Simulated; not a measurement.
A nudged elastic band was laid between two geometries of CH₅FSi (8 atoms, charge 0, multiplicity 1).

Computed with an electronic-structure code, RKS BLYP-D4/def2-SVP.

```json
{"movable images": "5", "climbing image": "yes", "spring": "5.0 eV/Å²", "optimiser": "quadratic models (default)", "start path": "through a guess of the saddle point", "force threshold": "0.03 eV/Å", "iteration limit": "60", "end points": "relaxed"}
```

Image 0:

```xyz
8
Properties=species:S:1:pos:R:3
Si 0.396 -0.004 0.042
C 0.867 -0.009 1.862
H -0.022 -0.154 2.509
H 1.580 -0.835 2.069
H 1.355 0.944 2.150
H 1.609 0.150 -0.827
F -0.602 1.271 -0.259
H -0.342 -1.257 -0.327
```

Image 6:

```xyz
8
Properties=species:S:1:pos:R:3
Si 0.044 0.129 -1.089
C 1.248 -0.168 1.840
H 0.690 -0.982 2.338
H 2.175 0.064 2.398
H 0.615 0.736 1.771
H 1.548 -0.504 0.820
F -0.483 1.596 -0.516
H -0.995 -0.764 -0.342
```

Problem. Which bonds break or form, and what moves?

Solution. Bonds broken: Si1–C2, Si1–H6. Bonds formed: C2–H6. CH5FSi becomes CH4 + FHSi.

Problem. Give the energies along the band, and the barrier.

Solution. The run converged. The highest image is number 3 of 0 to 6, 3.02 eV above the first end and 1.26 eV above the last; the last end lies 1.76 eV above the first. The profile has 2 maxima (images 1, 3) with wells between them (image 2): this band takes more than one step, which may be the mechanism or a detour left from its start path. Neighbouring images differ by up to 3.0 eV, so the band resolves the path poorly. A vibrational analysis at the climbing image gives one clearly imaginary mode, 1064i cm⁻¹: a first-order saddle point. The orbitals stay closed-shell, which can raise the energy where a bond breaks towards radicals; this wasn't checked here.

| image | path coordinate (Å) | energy (eV) | Si1–C2 (Å) | Si1–H6 (Å) | C2–H6 (Å) |
| --- | --- | --- | --- | --- | --- |
| 0 | 0.00 | 0.00 | 1.88 | 1.50 | 2.79 |
| 1 | 1.50 | 0.06 | 1.89 | 1.50 | 2.82 |
| 2 | 2.99 | 0.00 | 1.88 | 1.50 | 2.80 |
| 3 | 4.49 | 3.02 | 2.32 | 1.51 | 1.69 |
| 4 | 5.00 | 2.14 | 2.55 | 1.78 | 1.22 |
| 5 | 5.51 | 1.78 | 2.96 | 2.21 | 1.12 |
| 6 | 6.02 | 1.76 | 3.18 | 2.51 | 1.11 |

Problem. What is the geometry of the highest image?

Solution. 
```xyz
8
Properties=species:S:1:pos:R:3:forces:R:3
Si 0.233 -0.057 -0.460 0.00 0.00 0.00
C 0.991 -0.103 1.731 0.00 0.00 0.00
H 0.624 -1.024 2.217 0.00 0.00 0.00
H 2.063 0.070 1.936 0.00 0.00 0.00
H 0.400 0.793 2.003 0.00 0.00 0.00
H 1.550 -0.443 0.172 0.00 0.00 0.00
F -0.032 1.576 -0.503 0.00 0.00 0.00
H -0.986 -0.706 0.123 0.00 0.00 0.00
```

Time of the run: 2.2 min on 1 thread of Arm Neoverse V2 (shared host), peak memory 0.12 GiB.
